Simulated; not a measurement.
# Molecular dynamics of CH6ClSi

Input file:

```yaml
crystal:
  periodic: [false, false, false]
  atoms:
    - { symbol: H, position_ang: [-0.0483, 0.0463, 0.2869] }
    - { symbol: Si, position_ang: [0.7988, 0.0539, -1.3869] }
    - { symbol: Cl, position_ang: [-0.3476, -1.1814, -2.502] }
    - { symbol: C, position_ang: [-0.7169, 0.0403, 1.5073] }
    - { symbol: H, position_ang: [0.7484, 1.3988, -1.9315] }
    - { symbol: H, position_ang: [2.1457, -0.4786, -1.2844] }
    - { symbol: H, position_ang: [-0.1053, -0.5345, 2.1818] }
    - { symbol: H, position_ang: [-0.8031, 1.0736, 1.8031] }
    - { symbol: H, position_ang: [-1.6717, -0.4184, 1.3256] }
magnetization:
  spin_polarized: true
  initial_magnetization: 1
basis:
  gaussian: { orbitals: "6-31G*" }
hamiltonian:
  xc: b3lyp
  dispersion: d4
md:
  timestep: 0.5
  n_steps: 150
  ensemble: nve
  temperature: 300.0
  initial_velocities: maxwell_boltzmann
  seed: 420327
```

Run as:

```bash
$ dft run input.yaml --threads 1 --pin off --max-ram 2048MiB --backend cpu --events-out ev --progress --plain --runs-dir out
```

It starts from a rough guess of a transition structure, not a stationary point.

Output, in part (step lines, the closing report, with atoms numbered from 0):

```
md step     0: t =     0.00 fs  T =   300.0 K  F+E_penalty+E_count = -21534.37127368 eV  E_kin = 0.271446 eV  conserved = -21534.09982768 eV  (27 SCF iters)
[... lines left out ...]
Total energy: -21534.75941558 eV, -791.3878117385 hartree
Atom 0 at    -0.162829     0.475263     1.181123 Å, force    -2.018639    -1.373934     2.773633 eV/Å
Atom 1 at     0.927386     0.171179    -1.638239 Å, force    -0.785547    -0.508721    -0.707612 eV/Å
Atom 2 at    -0.373808    -1.239938    -2.584848 Å, force     0.394794     0.522358     0.396926 eV/Å
Atom 3 at    -0.908564     0.014033     2.115992 Å, force     2.072832     0.298444    -2.757710 eV/Å
Atom 4 at     1.900391     0.536860    -2.705427 Å, force     0.149638     0.046620     0.150367 eV/Å
Atom 5 at     1.509654    -0.516917    -0.471965 Å, force     0.262234    -0.075737     0.145896 eV/Å
Atom 6 at    -0.284316    -0.557882     2.855486 Å, force    -0.605824     0.479061    -0.799357 eV/Å
Atom 7 at    -1.388479     0.864615     2.571797 Å, force    -0.134895     0.381675     0.333784 eV/Å
Atom 8 at    -1.685890    -0.610699     1.613978 Å, force     0.665406     0.230235     0.464073 eV/Å
Dipole moment:     0.241904     0.262519     0.239641 e Å
```

The steps, from the saved trajectory:

```json
{"time (fs)": "0", "T (K)": "300", "potential energy less start (eV)": "0.000", "conserved less start (meV/atom)": "0.00"}
{"time (fs)": "2.5", "T (K)": "382", "potential energy less start (eV)": "-0.072", "conserved less start (meV/atom)": "0.20"}
{"time (fs)": "5", "T (K)": "907", "potential energy less start (eV)": "-0.555", "conserved less start (meV/atom)": "-0.64"}
{"time (fs)": "7.5", "T (K)": "251", "potential energy less start (eV)": "0.052", "conserved less start (meV/atom)": "0.91"}
{"time (fs)": "10", "T (K)": "840", "potential energy less start (eV)": "-0.494", "conserved less start (meV/atom)": "-0.56"}
{"time (fs)": "12.5", "T (K)": "421", "potential energy less start (eV)": "-0.109", "conserved less start (meV/atom)": "0.12"}
{"time (fs)": "15", "T (K)": "325", "potential energy less start (eV)": "-0.022", "conserved less start (meV/atom)": "0.07"}
{"time (fs)": "17.5", "T (K)": "604", "potential energy less start (eV)": "-0.275", "conserved less start (meV/atom)": "-0.04"}
{"time (fs)": "20", "T (K)": "519", "potential energy less start (eV)": "-0.202", "conserved less start (meV/atom)": "-0.46"}
{"time (fs)": "22.5", "T (K)": "642", "potential energy less start (eV)": "-0.316", "conserved less start (meV/atom)": "-0.73"}
{"time (fs)": "25", "T (K)": "556", "potential energy less start (eV)": "-0.232", "conserved less start (meV/atom)": "-0.04"}
{"time (fs)": "27.5", "T (K)": "274", "potential energy less start (eV)": "0.025", "conserved less start (meV/atom)": "0.19"}
{"time (fs)": "30", "T (K)": "765", "potential energy less start (eV)": "-0.422", "conserved less start (meV/atom)": "-0.16"}
{"time (fs)": "32.5", "T (K)": "549", "potential energy less start (eV)": "-0.227", "conserved less start (meV/atom)": "-0.20"}
{"time (fs)": "35", "T (K)": "982", "potential energy less start (eV)": "-0.627", "conserved less start (meV/atom)": "-1.12"}
{"time (fs)": "37.5", "T (K)": "641", "potential energy less start (eV)": "-0.308", "conserved less start (meV/atom)": "0.09"}
{"time (fs)": "40", "T (K)": "444", "potential energy less start (eV)": "-0.128", "conserved less start (meV/atom)": "0.25"}
{"time (fs)": "42.5", "T (K)": "1098", "potential energy less start (eV)": "-0.729", "conserved less start (meV/atom)": "-0.78"}
{"time (fs)": "45", "T (K)": "406", "potential energy less start (eV)": "-0.087", "conserved less start (meV/atom)": "1.01"}
{"time (fs)": "47.5", "T (K)": "1045", "potential energy less start (eV)": "-0.680", "conserved less start (meV/atom)": "-0.70"}
{"time (fs)": "50", "T (K)": "445", "potential energy less start (eV)": "-0.129", "conserved less start (meV/atom)": "0.25"}
{"time (fs)": "52.5", "T (K)": "734", "potential energy less start (eV)": "-0.393", "conserved less start (meV/atom)": "-0.04"}
{"time (fs)": "55", "T (K)": "836", "potential energy less start (eV)": "-0.494", "conserved less start (meV/atom)": "-0.95"}
{"time (fs)": "57.5", "T (K)": "769", "potential energy less start (eV)": "-0.431", "conserved less start (meV/atom)": "-0.79"}
{"time (fs)": "60", "T (K)": "741", "potential energy less start (eV)": "-0.399", "conserved less start (meV/atom)": "-0.01"}
{"time (fs)": "62.5", "T (K)": "441", "potential energy less start (eV)": "-0.126", "conserved less start (meV/atom)": "0.24"}
{"time (fs)": "65", "T (K)": "1090", "potential energy less start (eV)": "-0.719", "conserved less start (meV/atom)": "-0.53"}
{"time (fs)": "67.5", "T (K)": "561", "potential energy less start (eV)": "-0.229", "conserved less start (meV/atom)": "0.78"}
{"time (fs)": "70", "T (K)": "1080", "potential energy less start (eV)": "-0.713", "conserved less start (meV/atom)": "-0.77"}
{"time (fs)": "72.5", "T (K)": "558", "potential energy less start (eV)": "-0.232", "conserved less start (meV/atom)": "0.19"}
{"time (fs)": "75", "T (K)": "729", "potential energy less start (eV)": "-0.388", "conserved less start (meV/atom)": "0.07"}
```

The run went to its last step. The conserved energy stayed within 1.3 meV per atom of its start (net change 0.067 meV per atom), so the integration is sound. The kinetic energy rose, since the run started high on the potential surface and went downhill. It ends in pieces (CH4 + ClH2Si), so much of that is their flight and rotation, not heat. A run of 0.075 ps of so small a system gives no equilibrium averages.

The planned step would form H1–C4 and break H1–Si2. These pairs go: H1–C4 1.39 → 1.28 Å, H1–Si2 1.88 → 3.04 Å. In the last frame they stand as after the step (other bonds may differ from the relaxed reactants and products). It ends as CH4 + ClH2Si. Pairs count as bonded within 1.25 times the sum of covalent radii (0.12 Å more for H–H).

Last frame:

```xyz
9
Properties=species:S:1:pos:R:3
H -0.163 0.475 1.181
Si 0.927 0.171 -1.638
Cl -0.374 -1.240 -2.585
C -0.909 0.014 2.116
H 1.900 0.537 -2.705
H 1.510 -0.517 -0.472
H -0.284 -0.558 2.856
H -1.389 0.865 2.572
H -1.686 -0.611 1.614
```

Run time: 7 min on 1 thread of AMD EPYC 7B13 (Zen 3), with other jobs on the host, peak memory 0.19 GiB.
